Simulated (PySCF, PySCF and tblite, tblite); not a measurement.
**C₃H₈O₂: conformers and averaged spectra**

Aim: find the conformers of C₃H₈O₂ (`COCCO`), weigh them, and average their properties.

Computed with tblite 0.8.0 (tight binding) and PySCF 2.14.0 (DFT, with response routines of our own); each step states its level. Atoms count from 0 throughout.

## (1) The starting structure

13 atoms, charge 0, multiplicity 1; geometry from: MMFF94s geometry.

Bonds of the start (Å): C0–H5 1.09, C0–H6 1.10, C0–H7 1.10, C0–O1 1.44, C2–C3 1.54, C2–H8 1.10, C2–H9 1.09, C3–H10 1.10, C3–H11 1.11, C3–O4 1.41, O1–C2 1.42, O4–H12 0.98.

## (2) GFN2-xTB relaxation, conformer 1

Job settings and geometry (Å):

```
{"job": {"xc": "GFN2-xTB", "basis": "xTB", "kind": "relax"}, "charge": 0, "multiplicity": 1}
C      1.964100     0.027000     0.405800
O      0.579600     0.372300     0.566600
C     -0.256900    -0.504000    -0.180400
C     -1.710200    -0.059000     0.039500
O     -1.883300     1.278900    -0.382200
H      2.138500    -0.991900     0.749600
H      2.248900     0.136600    -0.646300
H      2.562500     0.723000     1.011100
H     -0.006500    -0.406600    -1.243900
H     -0.129800    -1.538000     0.144800
H     -2.407100    -0.704600    -0.508500
H     -1.965900    -0.106100     1.114000
H     -1.138400     1.772900     0.012700
```

Launch:

```sh
OMP_NUM_THREADS=1 python ens_run.py task.json out
```

This one command runs the whole study; its stages follow in the order run.

The program printed:

```text
step      E/eV     max force
  0    -506.44178    0.902
  1    -506.46823    0.334
  2    -506.47563    0.280
  3    -506.48290    0.255
  4    -506.48758    0.154
  5    -506.48968    0.146
  6    -506.49119    0.118
  7    -506.49244    0.137
  8    -506.49328    0.094
  9    -506.49373    0.050
 10    -506.49400    0.043
 11    -506.49428    0.059
 12    -506.49458    0.051
 13    -506.49484    0.039
 14    -506.49484    0.039
 15    -506.49495    0.033
 16    -506.49513    0.023
 17    -506.49518    0.024
 18    -506.49528    0.018
 19    -506.49533    0.018
 20    -506.49541    0.021
 21    -506.49549    0.025
 22    -506.49556    0.024
 23    -506.49560    0.021
 24    -506.49564    0.015
 25    -506.49568    0.017
 26    -506.49571    0.014
 27    -506.49573    0.015
 28    -506.49575    0.013
 29    -506.49576    0.009
 30    -506.49577    0.006
 31    -506.49577    0.005
 32    -506.49577    0.005
 33    -506.49578    0.006
 34    -506.49579    0.009
 35    -506.49580    0.010
 36    -506.49581    0.010
 37    -506.49582    0.010
 38    -506.49584    0.014
 39    -506.49585    0.013
 40    -506.49587    0.009
 41    -506.49587    0.006
 42    -506.49588    0.006
 43    -506.49589    0.006
 44    -506.49589    0.005
 45    -506.49590    0.005
 46    -506.49590    0.006
 47    -506.49590    0.007
 48    -506.49591    0.006
 49    -506.49591    0.005
 50    -506.49592    0.005
 51    -506.49592    0.005
 52    -506.49592    0.005
 53    -506.49593    0.004
 54    -506.49593    0.004
 55    -506.49593    0.004
 56    -506.49593    0.006
 57    -506.49594    0.006
 58    -506.49594    0.005
 59    -506.49594    0.004
 60    -506.49595    0.005
 61    -506.49595    0.005
 62    -506.49595    0.004
```

Gain 0.054 eV; displacement 0.04 Å root mean square.

**GFN2-xTB relaxation, conformer 2**

Job settings and geometry (Å):

```
{"job": {"xc": "GFN2-xTB", "basis": "xTB", "kind": "relax"}, "charge": 0, "multiplicity": 1}
C      1.546900    -0.839200    -0.198600
O      0.205200    -1.066800     0.243500
C     -0.378100     0.079800     0.861100
C     -0.985700     1.004800    -0.218900
O     -1.931400     0.270600    -0.987500
H      1.552900    -0.072000    -0.981000
H      2.180400    -0.537200     0.634100
H      1.931900    -1.763500    -0.614200
H     -1.187200    -0.294000     1.500300
H      0.329200     0.613000     1.493500
H     -1.499800     1.846000     0.247000
H     -0.220300     1.374300    -0.887300
H     -1.548400    -0.615300    -1.109700
```

The program printed:

```text
step      E/eV     max force
  0    -506.43070    0.902
  1    -506.45609    0.264
  2    -506.46144    0.245
  3    -506.46912    0.214
  4    -506.47298    0.149
  5    -506.47463    0.090
  6    -506.47538    0.070
  7    -506.47605    0.093
  8    -506.47655    0.089
  9    -506.47692    0.060
 10    -506.47722    0.049
 11    -506.47753    0.067
 12    -506.47783    0.074
 13    -506.47809    0.054
 14    -506.47826    0.029
 15    -506.47826    0.029
 16    -506.47832    0.019
 17    -506.47842    0.014
 18    -506.47844    0.014
 19    -506.47849    0.015
 20    -506.47852    0.015
 21    -506.47855    0.016
 22    -506.47859    0.018
 23    -506.47863    0.021
 24    -506.47866    0.020
 25    -506.47871    0.018
 26    -506.47875    0.017
 27    -506.47880    0.017
 28    -506.47883    0.018
 29    -506.47886    0.018
 30    -506.47889    0.018
 31    -506.47892    0.016
 32    -506.47896    0.018
 33    -506.47899    0.014
 34    -506.47901    0.014
 35    -506.47904    0.016
 36    -506.47907    0.018
 37    -506.47911    0.014
 38    -506.47913    0.013
 39    -506.47915    0.013
 40    -506.47917    0.014
 41    -506.47919    0.017
 42    -506.47922    0.015
 43    -506.47925    0.019
 44    -506.47928    0.020
 45    -506.47932    0.020
 46    -506.47935    0.018
 47    -506.47938    0.015
 48    -506.47940    0.014
 49    -506.47942    0.015
 50    -506.47944    0.013
 51    -506.47945    0.014
 52    -506.47947    0.016
 53    -506.47949    0.017
 54    -506.47951    0.017
 55    -506.47954    0.016
 56    -506.47956    0.010
 57    -506.47958    0.011
 58    -506.47960    0.013
 59    -506.47963    0.013
 60    -506.47964    0.007
 61    -506.47964    0.006
 62    -506.47965    0.005
 63    -506.47965    0.008
 64    -506.47966    0.009
 65    -506.47967    0.008
 66    -506.47968    0.008
 67    -506.47968    0.010
 68    -506.47970    0.013
 69    -506.47971    0.014
 70    -506.47972    0.009
 71    -506.47973    0.006
 72    -506.47973    0.005
 73    -506.47974    0.005
 74    -506.47974    0.005
 75    -506.47974    0.002
```

Relaxing gained 0.049 eV and moved the atoms by 0.06 Å on average (rms).

**GFN2-xTB relaxation, conformer 3**

Job settings and geometry (Å):

```
{"job": {"xc": "GFN2-xTB", "basis": "xTB", "kind": "relax"}, "charge": 0, "multiplicity": 1}
C     -1.893900     0.351800    -0.072000
O     -1.050700    -0.170100     0.922700
C      0.181600    -0.700500     0.410200
C      1.187800     0.407100     0.084400
O      2.432600    -0.162800    -0.299100
H     -1.453300     1.222700    -0.557600
H     -2.142800    -0.407500    -0.818900
H     -2.825100     0.680700     0.412500
H      0.599100    -1.365800     1.169700
H     -0.020300    -1.327200    -0.467300
H      0.829400     1.037400    -0.721500
H      1.345100     1.042800     0.964200
H      2.806100    -0.608000     0.480300
```

The program printed:

```text
step      E/eV     max force
  0    -506.38664    0.847
  1    -506.41050    0.320
  2    -506.41799    0.294
  3    -506.42961    0.341
  4    -506.43659    0.270
  5    -506.43918    0.129
  6    -506.44026    0.094
  7    -506.44120    0.091
  8    -506.44185    0.076
  9    -506.44226    0.045
 10    -506.44258    0.056
 11    -506.44293    0.076
 12    -506.44326    0.074
 13    -506.44350    0.039
 14    -506.44350    0.039
 15    -506.44360    0.031
 16    -506.44379    0.029
 17    -506.44384    0.028
 18    -506.44398    0.024
 19    -506.44408    0.031
 20    -506.44419    0.033
 21    -506.44429    0.027
 22    -506.44441    0.026
 23    -506.44454    0.032
 24    -506.44467    0.033
 25    -506.44478    0.029
 26    -506.44486    0.031
 27    -506.44494    0.033
 28    -506.44503    0.032
 29    -506.44512    0.028
 30    -506.44520    0.024
 31    -506.44525    0.016
 32    -506.44528    0.018
 33    -506.44532    0.018
 34    -506.44537    0.021
 35    -506.44542    0.020
 36    -506.44547    0.020
 37    -506.44552    0.020
 38    -506.44560    0.028
 39    -506.44569    0.036
 40    -506.44579    0.028
 41    -506.44586    0.018
 42    -506.44592    0.019
 43    -506.44600    0.029
 44    -506.44610    0.036
 45    -506.44619    0.025
 46    -506.44625    0.024
 47    -506.44629    0.022
 48    -506.44636    0.035
 49    -506.44646    0.050
 50    -506.44660    0.051
 51    -506.44673    0.035
 52    -506.44681    0.024
 53    -506.44687    0.020
 54    -506.44692    0.019
 55    -506.44695    0.017
 56    -506.44698    0.015
 57    -506.44701    0.017
 58    -506.44704    0.019
 59    -506.44707    0.015
 60    -506.44709    0.012
 61    -506.44711    0.011
 62    -506.44713    0.014
 63    -506.44715    0.013
 64    -506.44717    0.011
 65    -506.44719    0.011
 66    -506.44721    0.015
 67    -506.44724    0.018
 68    -506.44727    0.017
 69    -506.44730    0.013
 70    -506.44732    0.013
 71    -506.44734    0.014
 72    -506.44737    0.014
 73    -506.44738    0.010
 74    -506.44739    0.009
 75    -506.44740    0.009
 76    -506.44740    0.009
 77    -506.44741    0.008
 78    -506.44741    0.006
 79    -506.44742    0.007
 80    -506.44743    0.007
 81    -506.44743    0.004
```

Gain 0.061 eV; displacement 0.10 Å root mean square.

## (3) GFN2-xTB relaxation, conformer 4

Job settings and geometry (Å):

```
{"job": {"xc": "GFN2-xTB", "basis": "xTB", "kind": "relax"}, "charge": 0, "multiplicity": 1}
C     -2.121600    -0.126200     0.191200
O     -0.881400    -0.663300    -0.208200
C      0.194800     0.256400     0.011900
C      1.496700    -0.349700    -0.472500
O      2.591200     0.512000    -0.196900
H     -2.907600    -0.877500     0.013800
H     -2.122700     0.132000     1.253200
H     -2.358900     0.768200    -0.400000
H     -0.001400     1.184300    -0.543100
H      0.252000     0.513400     1.077200
H      1.677600    -1.320600     0.026000
H      1.453100    -0.555600    -1.539000
H      2.723800     0.527100     0.768600
```

The program printed:

```text
step      E/eV     max force
  0    -506.37195    0.932
  1    -506.39718    0.318
  2    -506.40330    0.268
  3    -506.41164    0.282
  4    -506.41615    0.231
  5    -506.41819    0.109
  6    -506.41928    0.106
  7    -506.42038    0.101
  8    -506.42140    0.090
  9    -506.42225    0.090
 10    -506.42298    0.081
 11    -506.42371    0.089
 12    -506.42449    0.101
 13    -506.42520    0.072
 14    -506.42572    0.058
 15    -506.42608    0.052
 16    -506.42635    0.048
 17    -506.42656    0.037
 18    -506.42656    0.037
 19    -506.42664    0.027
 20    -506.42675    0.018
 21    -506.42679    0.022
 22    -506.42689    0.023
 23    -506.42692    0.015
 24    -506.42695    0.014
 25    -506.42697    0.013
 26    -506.42698    0.010
 27    -506.42699    0.009
 28    -506.42700    0.008
 29    -506.42701    0.007
 30    -506.42701    0.008
 31    -506.42702    0.008
 32    -506.42703    0.009
 33    -506.42704    0.009
 34    -506.42705    0.007
 35    -506.42705    0.007
 36    -506.42706    0.006
 37    -506.42706    0.005
 38    -506.42706    0.004
 39    -506.42707    0.005
 40    -506.42707    0.005
 41    -506.42707    0.005
 42    -506.42707    0.005
 43    -506.42708    0.005
 44    -506.42708    0.005
 45    -506.42709    0.004
 46    -506.42709    0.005
 47    -506.42709    0.005
 48    -506.42710    0.005
 49    -506.42710    0.004
```

Relaxing gained 0.055 eV and moved the atoms by 0.05 Å on average (rms).

**GFN2-xTB relaxation, conformer 5**

Job settings and geometry (Å):

```
{"job": {"xc": "GFN2-xTB", "basis": "xTB", "kind": "relax"}, "charge": 0, "multiplicity": 1}
C      1.788400     0.422000     0.493500
O      0.994000     0.700400    -0.671100
C     -0.099400    -0.192800    -0.809900
C     -1.291900     0.203600     0.065700
O     -2.393200    -0.683900    -0.123700
H      2.625600     1.111100     0.497700
H      1.200900     0.592200     1.402800
H      2.168500    -0.595300     0.473200
H     -0.419900    -0.144300    -1.860400
H      0.192200    -1.229300    -0.634000
H     -1.027300     0.171500     1.133400
H     -1.618600     1.214300    -0.149400
H     -2.123700    -1.569100     0.164400
```

The program printed:

```text
step      E/eV     max force
  0    -506.35355    1.048
  1    -506.38741    0.309
  2    -506.39526    0.262
  3    -506.40511    0.227
  4    -506.41027    0.176
  5    -506.41237    0.103
  6    -506.41342    0.085
  7    -506.41419    0.091
  8    -506.41464    0.069
  9    -506.41494    0.036
 10    -506.41494    0.036
 11    -506.41508    0.034
 12    -506.41551    0.037
 13    -506.41562    0.036
 14    -506.41607    0.035
 15    -506.41632    0.040
 16    -506.41654    0.034
 17    -506.41666    0.029
 18    -506.41679    0.026
 19    -506.41692    0.029
 20    -506.41705    0.027
 21    -506.41714    0.025
 22    -506.41721    0.025
 23    -506.41729    0.028
 24    -506.41743    0.041
 25    -506.41765    0.046
 26    -506.41790    0.043
 27    -506.41813    0.032
 28    -506.41831    0.035
 29    -506.41848    0.034
 30    -506.41866    0.044
 31    -506.41880    0.034
 32    -506.41891    0.022
 33    -506.41899    0.025
 34    -506.41908    0.028
 35    -506.41919    0.030
 36    -506.41930    0.031
 37    -506.41943    0.035
 38    -506.41958    0.040
 39    -506.41975    0.035
 40    -506.41991    0.034
 41    -506.42004    0.037
 42    -506.42013    0.035
 43    -506.42023    0.029
 44    -506.42041    0.036
 45    -506.42062    0.040
 46    -506.42086    0.048
 47    -506.42109    0.044
 48    -506.42125    0.030
 49    -506.42138    0.035
 50    -506.42153    0.040
 51    -506.42168    0.042
 52    -506.42188    0.045
 53    -506.42219    0.051
 54    -506.42254    0.049
 55    -506.42276    0.042
 56    -506.42286    0.022
 57    -506.42292    0.019
 58    -506.42295    0.016
 59    -506.42301    0.014
 60    -506.42306    0.017
 61    -506.42312    0.021
 62    -506.42318    0.018
 63    -506.42324    0.020
 64    -506.42332    0.023
 65    -506.42340    0.020
 66    -506.42346    0.019
 67    -506.42350    0.019
 68    -506.42355    0.016
 69    -506.42361    0.017
 70    -506.42366    0.018
 71    -506.42370    0.013
 72    -506.42372    0.011
 73    -506.42373    0.010
 74    -506.42374    0.008
 75    -506.42375    0.005
 76    -506.42375    0.005
 77    -506.42375    0.003
```

Relaxing gained 0.070 eV and moved the atoms by 0.16 Å on average (rms).

GFN2-xTB relaxation, conformer 6:

Job settings and geometry (Å):

```
{"job": {"xc": "GFN2-xTB", "basis": "xTB", "kind": "relax"}, "charge": 0, "multiplicity": 1}
C     -1.689200     0.277500     0.161700
O     -0.989700    -0.129700    -1.004800
C      0.317300    -0.679800    -0.707600
C      1.290200     0.361100    -0.155800
O      1.107600     0.534000     1.265000
H     -1.702900    -0.503200     0.924300
H     -1.278700     1.211200     0.557500
H     -2.726600     0.483100    -0.125800
H      0.203800    -1.539700    -0.039800
H      0.691400    -1.042900    -1.663000
H      2.318700     0.017100    -0.301700
H      1.155400     1.323200    -0.628400
H      1.298300    -0.311500     1.700600
```

The program printed:

```text
step      E/eV     max force
  0    -506.33048    1.570
  1    -506.38870    0.366
  2    -506.39864    0.312
  3    -506.40705    0.237
  4    -506.41452    0.178
  5    -506.41727    0.147
  6    -506.41943    0.129
  7    -506.42098    0.115
  8    -506.42187    0.075
  9    -506.42227    0.050
 10    -506.42254    0.054
 11    -506.42286    0.061
 12    -506.42318    0.059
 13    -506.42342    0.039
 14    -506.42342    0.039
 15    -506.42352    0.033
 16    -506.42378    0.033
 17    -506.42385    0.032
 18    -506.42401    0.037
 19    -506.42412    0.047
 20    -506.42436    0.066
 21    -506.42470    0.074
 22    -506.42517    0.060
 23    -506.42560    0.051
 24    -506.42600    0.050
 25    -506.42640    0.066
 26    -506.42679    0.071
 27    -506.42722    0.056
 28    -506.42767    0.048
 29    -506.42805    0.042
 30    -506.42828    0.046
 31    -506.42843    0.038
 32    -506.42857    0.027
 33    -506.42872    0.030
 34    -506.42893    0.045
 35    -506.42925    0.057
 36    -506.42964    0.052
 37    -506.42998    0.039
 38    -506.43018    0.030
 39    -506.43028    0.023
 40    -506.43036    0.020
 41    -506.43043    0.035
 42    -506.43049    0.014
 43    -506.43052    0.013
 44    -506.43054    0.016
 45    -506.43057    0.019
 46    -506.43061    0.017
 47    -506.43064    0.014
 48    -506.43067    0.014
 49    -506.43070    0.014
 50    -506.43075    0.019
 51    -506.43080    0.018
 52    -506.43084    0.019
 53    -506.43086    0.014
 54    -506.43088    0.008
 55    -506.43089    0.006
 56    -506.43090    0.005
 57    -506.43090    0.004
```

Relaxing gained 0.100 eV and moved the atoms by 0.12 Å on average (rms).

## (4) GFN2-xTB relaxation, conformer 7

Job settings and geometry (Å):

```
{"job": {"xc": "GFN2-xTB", "basis": "xTB", "kind": "relax"}, "charge": 0, "multiplicity": 1}
C     -1.881000     0.383300    -0.318600
O     -0.910200    -0.383400    -1.000000
C      0.141900    -0.844700    -0.117900
C      1.210500     0.227900     0.070700
O      2.236900    -0.280200     0.935000
H     -1.459300     1.297300     0.097000
H     -2.654400     0.674500    -1.048200
H     -2.359100    -0.196900     0.477600
H     -0.270400    -1.185000     0.839500
H      0.583200    -1.724200    -0.582100
H      1.644700     0.500900    -0.886500
H      0.791700     1.122000     0.534100
H      2.921200     0.409000     0.981800
```

The program printed:

```text
step      E/eV     max force
  0    -506.31038    1.073
  1    -506.34827    0.351
  2    -506.35482    0.236
  3    -506.36178    0.279
  4    -506.36893    0.260
  5    -506.37227    0.169
  6    -506.37386    0.115
  7    -506.37481    0.089
  8    -506.37556    0.092
  9    -506.37617    0.086
 10    -506.37675    0.086
 11    -506.37732    0.091
 12    -506.37781    0.077
 13    -506.37816    0.060
 14    -506.37843    0.051
 15    -506.37867    0.061
 16    -506.37887    0.046
 17    -506.37903    0.041
 18    -506.37915    0.029
 19    -506.37915    0.029
 20    -506.37921    0.023
 21    -506.37934    0.022
 22    -506.37936    0.018
 23    -506.37943    0.020
 24    -506.37949    0.024
 25    -506.37956    0.027
 26    -506.37963    0.027
 27    -506.37973    0.028
 28    -506.37987    0.029
 29    -506.38002    0.032
 30    -506.38020    0.038
 31    -506.38042    0.052
 32    -506.38072    0.061
 33    -506.38107    0.053
 34    -506.38137    0.046
 35    -506.38157    0.033
 36    -506.38171    0.032
 37    -506.38186    0.033
 38    -506.38198    0.024
 39    -506.38206    0.022
 40    -506.38211    0.022
 41    -506.38216    0.021
 42    -506.38221    0.020
 43    -506.38227    0.021
 44    -506.38235    0.026
 45    -506.38246    0.031
 46    -506.38259    0.030
 47    -506.38276    0.032
 48    -506.38300    0.036
 49    -506.38323    0.039
 50    -506.38336    0.036
 51    -506.38348    0.033
 52    -506.38357    0.030
 53    -506.38373    0.029
 54    -506.38382    0.030
 55    -506.38401    0.038
 56    -506.38412    0.037
 57    -506.38424    0.034
 58    -506.38436    0.032
 59    -506.38448    0.027
 60    -506.38458    0.024
 61    -506.38466    0.027
 62    -506.38473    0.026
 63    -506.38478    0.023
 64    -506.38484    0.023
 65    -506.38489    0.016
 66    -506.38493    0.016
 67    -506.38496    0.015
 68    -506.38499    0.012
 69    -506.38503    0.012
 70    -506.38505    0.011
 71    -506.38507    0.012
 72    -506.38509    0.011
 73    -506.38511    0.010
 74    -506.38513    0.009
 75    -506.38515    0.011
 76    -506.38517    0.012
 77    -506.38519    0.011
 78    -506.38521    0.011
 79    -506.38522    0.010
 80    -506.38523    0.009
 81    -506.38524    0.007
 82    -506.38524    0.005
 83    -506.38524    0.004
```

The energy fell by 0.075 eV, and the atoms moved 0.16 Å (root mean square).

## (5) DFT optimisation, start 1: PBE0-D3(BJ)/def2-SVP

Job settings and geometry (Å):

```
{"job": {"kind": "geom", "xc": "PBE0", "basis": "def2-SVP", "d3": "d3bj", "grid": 1, "maxiter": 40}, "charge": 0, "multiplicity": 1}
C      1.953763     0.023861     0.412423
O      0.594113     0.330651     0.571659
C     -0.257691    -0.503655    -0.185528
C     -1.507730     0.306139    -0.527948
O     -1.203249     1.410333    -1.336725
H      2.169982    -1.002086     0.735005
H      2.266882     0.136398    -0.633183
H      2.506530     0.724208     1.035326
H      0.249118    -0.820545    -1.109500
H     -0.531670    -1.400416     0.389852
H     -2.210432    -0.311108    -1.091209
H     -1.983255     0.631992     0.407871
H     -0.484131     1.887663    -0.904282
```

The program printed:

```text
step      E/eV     max force
  0     -7321.33946   0.8494
  1     -7321.38747   0.4410
  2     -7321.39174   0.4983
  3     -7321.35417   1.0499
  4     -7321.40108   0.1210
  5     -7321.40371   0.1231
  6     -7321.40684   0.1105
  7     -7321.40298   0.3582
  8     -7321.40795   0.0895
  9     -7321.40833   0.0719
 10     -7321.40860   0.0348
 11     -7321.40869   0.0115
```

It took 40 s on 1 thread of Arm Neoverse V2, shared host; peak memory 0.43 GiB.

Gain 0.069 eV; displacement 0.20 Å root mean square.

## (6) DFT optimisation, start 2: PBE0-D3(BJ)/def2-SVP

Job settings and geometry (Å):

```
{"job": {"kind": "geom", "xc": "PBE0", "basis": "def2-SVP", "d3": "d3bj", "grid": 1, "maxiter": 40}, "charge": 0, "multiplicity": 1}
C      1.536027    -0.834630    -0.205703
O      0.239321    -1.065556     0.289386
C     -0.385796     0.064680     0.861310
C     -0.983836     0.988458    -0.206575
O     -1.920406     0.303297    -0.996968
H      1.539170    -0.145815    -1.057312
H      2.189270    -0.431387     0.577104
H      1.914317    -1.802556    -0.528938
H     -1.193068    -0.336797     1.479832
H      0.315989     0.621740     1.496218
H     -1.509763     1.818143     0.270350
H     -0.182004     1.401620    -0.837794
H     -1.563609    -0.580711    -1.158638
```

The program printed:

```text
step      E/eV     max force
  0     -7321.31064   0.9619
  1     -7321.34482   0.2861
  2     -7321.34306   0.2427
  3     -7321.34772   0.0488
  4     -7321.34728   0.0894
  5     -7321.34793   0.0168
```

Run time: 21 s. Hardware: 1 thread of Arm Neoverse V2, shared host; peak memory 0.44 GiB.

Relaxing gained 0.037 eV and moved the atoms by 0.08 Å on average (rms).

(Continued in part 2 of 4.)
